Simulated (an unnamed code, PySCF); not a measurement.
Noncovalent pair: H2O (SMILES O) (first 3 atoms) with C2H4 (SMILES C=C); geometry from B3LYP-D3(BJ)/def2-TZVP, rigid monomers moved along the line of their centres of mass till H3···C5 is 4.41 Å.
(charge 0, multiplicity 1):
```csv
atom,x (Å),y (Å),z (Å)
O,0.1368,0.0734,-0.5066
H,-0.6768,0.5221,-0.7576
H,0.1165,0.0402,0.4589
C,-0.3693,-0.6427,4.7923
C,0.2590,0.5247,4.8425
H,-1.4488,-0.7116,4.8541
H,0.1705,-1.5765,4.6913
H,1.3386,0.5939,4.7847
H,-0.2811,1.4580,4.9473
```

Interaction energies are E(AB) − E(A) − E(B) at the monomers' geometry in the complex; basis-set methods are counterpoise corrected.

Frozen-core correlation. CBS(a, b) extrapolates the correlation energy as X⁻³ and adds the Hartree–Fock energy of set b.

Run with the unnamed code (Gaussian basis) for Hartree–Fock, density functionals and correlated methods; PySCF for the dispersion terms. Values without a source in brackets are computed.

PBE/def2-TZVPPD gives -0.41 kcal/mol for the interaction energy.

**Question.** How do the other levels lie against it? Give each less PBE: PBE-D3(BJ)/def2-TZVPPD, r2SCAN/def2-TZVPPD, B3LYP/def2-TZVPPD, wB97M-V/def2-TZVPPD, MP2/CBS(aug-cc-pVDZ, aug-cc-pVTZ), MP2/CBS(aug-cc-pVDZ, aug-cc-pVTZ) + ΔCCSD(T)/aug-cc-pVDZ.

**Answer.** PBE-D3(BJ)/def2-TZVPPD -0.10; r2SCAN/def2-TZVPPD 0.01; B3LYP/def2-TZVPPD 0.08; wB97M-V/def2-TZVPPD -0.06; MP2/CBS(aug-cc-pVDZ, aug-cc-pVTZ) -0.07; MP2/CBS(aug-cc-pVDZ, aug-cc-pVTZ) + ΔCCSD(T)/aug-cc-pVDZ -0.05 kcal/mol. 2 of 6 lie above PBE; the widest gap is to PBE-D3(BJ)/def2-TZVPPD.

The unnamed code is an electronic-structure program.
